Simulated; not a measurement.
# Ligand exchange: CH4 + C3H9N → NH3 + C4H10

Species: CH4 (methane) `C`, singlet; C3H9N (propylamine) `CCCN`, singlet; NH3 (ammonia) `N`, singlet; C4H10 (butane) `CCCC`, singlet. The partners trade CH3 for NH2: H–CH3 and C–NH2 bonds give way to H–NH2 and C–CH3.

Shapes, held fixed at every level: PBE0-D4/def2-TZVP. Flexible molecules stand in one conformer, not always the lowest. Programs: an electronic-structure code. Electronic energies: no zero-point or thermal term.

Problem. Estimate ΔE of this reaction.

Solution. The highest level, CCSD(T)/CBS estimate, gives ΔE = -29.4 kJ/mol; the levels span -29.9 to -23.5. The column of differences is taken from that level and isn't an error. No measured value is set beside it here. The CBS estimate extrapolates MP2 from def2-TZVPP and def2-QZVPP and adds CCSD(T) − MP2 in the triple-zeta set, cores frozen.

```tsv
level	kind	ΔE (kJ/mol)	less CCSD(T)/CBS estimate
HF/def2-TZVPP	Hartree–Fock	-25.2	+4.2
PBE-D4/def2-TZVPP	GGA	-23.5	+5.9
B2PLYP/def2-TZVPP	double hybrid	-25.5	+3.9
MP2/def2-TZVPP	perturbation theory	-29.9	-0.5
CCSD(T)/def2-TZVPP	coupled cluster or CI	-27.6	+1.8
CCSD/def2-TZVPP	coupled cluster or CI	-28.0	+1.4
CCSD(T)/CBS estimate	coupled cluster or CI	-29.4	0.0
```

Time and hardware: 16 of the runs behind this (inputs of 4 to 14 atoms) needed 0.3 s to 3.1 min of wall time each (median 2.7 s), on 1 to 4 threads of various AMD EPYC, Arm Neoverse and Intel Xeon processors (where recorded), plus one NVIDIA H100 GPU for one of the runs. Some hosts and some GPUs were shared with other jobs. The program was a development build.
